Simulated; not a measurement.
How the cohesive energy of 1T (CdI2-type) PtSe2 moves with the method

No measured value is used here.

```tsv
level (code)	value (eV/atom)	cell (Å³/atom)
LDA	5.15	19.24
PBE	3.99	26.31
PBEsol	4.55	19.83
r²SCAN	4.04	23.26
HSE06	3.72	25.85
PBE0	3.71	26.01
```

Density-functional levels without +SOC have no spin–orbit coupling, which shifts binding energies of heavy elements. LDA, PBE, PBEsol, r²SCAN, HSE06, PBE0: the cell comes from a level without a dispersion term, which matters for the spacing of layers, chains or molecules. The free Pt atom was started with two unpaired electrons in LDA, PBE and PBEsol, but without a moment in r²SCAN and HSE06, though the real atom's ground state is a triplet (5d⁹6s¹). So part of the differences between levels can come from the atom's state, which is in doubt for PBE, PBEsol, r²SCAN, HSE06 and PBE0. Each level is taken at its own relaxed cell. Cutoffs and k meshes differ between the levels. The program's density-functional and Hartree–Fock values are scalar-relativistic unless marked +SOC, with PAW data made under PBE.

The program is a first-principles code.
